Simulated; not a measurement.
Input (PBE-QIDH/def2-TZVPD):

Input:
```yaml
crystal:
  periodic: [false, false, false]
  atoms:
    - {symbol: Si, position_ang: [0.00013137, 0.09379286, -0.00506959]}
    - {symbol: H, position_ang: [-1.28673356, -0.65435788, 0.04272540]}
    - {symbol: H, position_ang: [1.28489441, -0.65874222, 0.02824883]}
basis:
  gaussian:
    orbitals: def2-TZVPD
hamiltonian:
  xc: {name: PBE-QIDH}
total_charge: 1
magnetization: {spin_polarized: true, initial_magnetization: 1}
correlation: {electrons: outside_noble_gas}
```

Output:

```
WARN dft: RAYON_NUM_THREADS=1 ignored (pool sized by the plan → 1); use --threads N
Functional definition: PBE-QIDH
integrals: 0.02 GiB planned
414 factors; integrals over basis functions are off by at most 7.2e-4 eV
mean field: 0.15 GiB planned
mean field evaluation 1: about -7892.0739 eV, gradient 6.2e0 eV
mean field evaluation 2: about -7892.0744 eV, gradient 6.2e0 eV
mean field evaluation 4: about -7892.4314 eV, gradient 4.9e-1 eV
mean field evaluation 8: about -7892.4360 eV, gradient 1.2e-2 eV
mean field evaluation 16: about -7892.4360 eV, gradient 4.6e-6 eV
mean field -7892.43596770 eV, -290.0416721279 hartree, gradient 4.6e-6 eV, S^2 0.754446; 0 other end points of the search recorded, 0 dependent functions left out
5 core orbitals not correlated
reference -7892.43597774 eV, -290.0416724968 hartree; 3, 2 occupied and 53, 54 virtual orbitals, 414 factors
second order -2.22383841 eV of doubles, -0.00000000 eV of singles
Total energy: -7893.17725721 eV, -290.0689140149 hartree
```
